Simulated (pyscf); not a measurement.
**Four-centre exchange: SiH₄ (SMILES [SiH4]) + HCl (SMILES Cl) → SiH₄ (SMILES [SiH4]) + HCl (SMILES Cl)**

Gas phase, singlet surface, charge 0. Bonds broken: Si1–H2, Cl6–H7. Bonds formed: Si1–H7, H2–Cl6. Structures and frequencies: ωB97X-D3(BJ)/def2-SVP in PySCF. Correlated levels are frozen-core, on RHF or UHF. ΔMP2 is the change of the MP2 total energy from the triple- to the quadruple-zeta basis.

Transition state (Å):

```xyz
7

Si     0.5546    -0.8259     0.3848
H      0.5931     0.9386     0.6707
H      0.7170    -1.7093     1.5667
H     -0.6728    -1.1132    -0.3949
H      1.7819    -0.7869    -0.4493
Cl     0.3349     2.4047     1.7469
H      0.2092     0.6053     1.3992
```

One imaginary mode, 2210i cm⁻¹; descent along it reached the two sides named.

| bond | change | reactant side (Å) | saddle | product side |
|---|---|---|---|---|
| Si1–H2 | breaks | 1.492 | 1.788 | 3.5 |
| Cl6–H7 | breaks | 1.284 | 1.837 | 3.3 |
| Si1–H7 | forms | 3.5 | 1.788 | 1.492 |
| H2–Cl6 | forms | 3.3 | 1.837 | 1.284 |

Electronic energies relative to the separated reactants (eV):

| level | barrier | reaction energy | reverse barrier |
|---|---|---|---|
| ωB97X-D3(BJ)/def2-TZVP | 2.69 | 0.00 | 2.69 |
| PBE/def2-TZVP | 2.12 | 0.00 | 2.12 |
| r²SCAN/def2-TZVP | 2.31 | 0.00 | 2.31 |
| B3LYP-D3(BJ)/def2-TZVP | 2.42 | 0.00 | 2.42 |
| PBE0-D3(BJ)/def2-TZVP | 2.36 | 0.00 | 2.36 |
| M06-2X/def2-TZVP | 2.62 | 0.00 | 2.62 |
| ωB97M-D3(BJ)/def2-TZVP | 2.67 | 0.00 | 2.67 |
| HF/def2-TZVP | 3.42 | 0.00 | 3.42 |
| MP2/def2-QZVPP | 2.64 | 0.00 | 2.64 |
| CCSD/def2-TZVPP | 2.93 | 0.00 | 2.93 |
| CCSD(T)/def2-TZVPP | 2.80 | 0.00 | 2.80 |
| CCSD(T)/def2-TZVPP + ΔMP2(QZVPP) | 2.70 | 0.00 | 2.70 |

With CCSD(T)/def2-TZVPP + ΔMP2(QZVPP) energies and thermal terms (ideal gas, 1 atm, RRHO with modes under 100 cm⁻¹ raised to 100, one conformer, R ln 2 for rigid chiral ones), in eV:

| T (K) | ΔH‡ | ΔG‡ | ΔH | ΔG |
|---|---|---|---|---|
| 298 | 2.65 | 2.92 | 0.00 | 0.00 |
| 600 | 2.67 | 3.20 | 0.00 | 0.00 |
| 900 | 2.69 | 3.46 | 0.00 | 0.00 |
| 1200 | 2.71 | 3.71 | 0.00 | 0.00 |

The same reactants have a lower exit, to H₃Si–Cl + H₂ (barrier +1.63 eV at ωB97M-D3(BJ), against +2.67 eV here). This is the saddle that the search found; another between the same sides may lie lower. The CCSD(T) − MP2 part came from the unnamed code, without density fitting, on the same reference.
